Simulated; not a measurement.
Molecule: C4H2 (charge 0, singlet). SMILES: C#CC#C
Geometry from a B3LYP-D3(BJ)/def2-TZVP optimisation:
```xyz
6

C      0.0000     0.0000    -1.8866
C      0.0000     0.0000    -0.6818
C      0.0000     0.0000     0.6818
C      0.0000     0.0000     1.8866
H      0.0000     0.0000    -2.9488
H      0.0000     0.0000     2.9488
```

Wanted: enthalpy of formation at 298 K, in kcal/mol. Conventions: 6-31G* and kin with 6d, 5d where marked; no dispersion term unless named; no spin-orbit coupling; open shells spin-unrestricted; non-relativistic. Ab initio and DFT rows: single points at B3LYP-D3(BJ) geometries, with unscaled harmonic terms from B3LYP/6-31G* at its own minima, enthalpies of formation by atomisation with measured atoms.

```csv
species,coefficient,"E at B3LYP/6-31G*, Eh","E at B3LYP/def2-TZVPD, Eh","H(298 K) - E, kcal/mol"
C#CC#C,+1,-153.48137,-153.54871,27.12
C atom,-4,-37.84628,-37.85953,-
H atom,-2,-0.50027,-0.50215,-
```

The atoms take no thermal term, since their enthalpies of formation at 0 K are used: the result is the sum of coefficient times E, plus the molecule's thermal term, plus number times (enthalpy of formation minus H(298) - H(0)) over the atoms. Measured values of the atoms (G2/97 table in ASE), kcal/mol:

```tsv
atom	number	enthalpy of formation of the gas at 0 K	H(298) - H(0) of the element's standard state
C	4	169.98	0.25
H	2	51.63	1.01
```

Measured values: Active Thermochemical Tables 1.112 (ions: stationary electron), as tabulated in the package chemicals; they hold spin-orbit and core effects, anharmonicity.  Value to compare with, the measured value: 110.0 kcal/mol. 1 Eh = 627.5095 kcal/mol.

Q: Work the quantity out at each level, and compare with the measured value.

A: 
- B3LYP/6-31G*: the sum of coefficient times E is -1.09571 Eh, or -687.57 kcal/mol; the thermal terms add 27.12; the atoms' measured terms add 780.16. Result: 119.7 kcal/mol. Its error against the measured value is 9.7 kcal/mol.
- B3LYP/def2-TZVPD: the sum of coefficient times E is -1.10629 Eh, or -694.21 kcal/mol; the thermal terms add 27.12; the atoms' measured terms add 780.16. Result: 113.1 kcal/mol. Its error against the measured value is 3.1 kcal/mol.
